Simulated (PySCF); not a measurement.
- geometry: GFN2-xTB
- shielding tensors at PBE0/pcSseg-1 (GIAO)
- code: PySCF 2.14
- non-relativistic Hamiltonian, isolated molecule, fast rotation and ring inversion assumed for equivalent nuclei, one computed conformer

Scale: ¹H, ¹³C vs TMS (reference shieldings calculated alike). Shifts are as computed. Against solution values, carbons near 30 ppm lie about +3 ppm off and those near 130 ppm about +5 ppm. Of 246 compounds with measured shifts, 49 miss one by over three times the rms of a fit or turn the order of signals round; such compounds aren't used in these exercises. OH and NH positions are gas-phase values without hydrogen bonding to other molecules.

Problem. Order these molecules by the shift of their most shielded carbon-bound hydrogen, lowest δ first.
A. O=Cc1ccccn1
B. C
C. C#CC(C)(C)O

Solution. B (0.24 ppm, hydrogen on a methane carbon), C (1.50 ppm, hydrogen on a methyl carbon), A (7.62 ppm, hydrogen on an aromatic CH).

Problem. Order these molecules by the shift of their most deshielded carbon, lowest δ first.
A. C
B. C#CC(C)(C)O
C. C=COCC
D. O=Cc1ccccn1

Solution. A (-5.5 ppm, methane carbon), B (94.0 ppm, alkyne carbon), C (160.2 ppm, alkene carbon bearing oxygen), D (201.2 ppm, aldehyde carbonyl carbon).

Problem. How many ¹³C and ¹H signals does each give (equivalence by symmetry and fast rotation, but not about amide C–N or C=N bonds)? `O=Cc1ccccn1`, `C=COCC`, `C`, `C#CC(C)(C)O`

Solution. O=Cc1ccccn1: 6 C, 5 H; C=COCC: 4 C, 5 H; C: 1 C, 1 H; C#CC(C)(C)O: 4 C, 3 H.

Cost: 4 timed runs behind this (PBE0/pcSseg-1 NMR shielding; inputs of 5 to 14 atoms) took 0.9 to 14 s of wall time each, on one thread (processor not recorded).
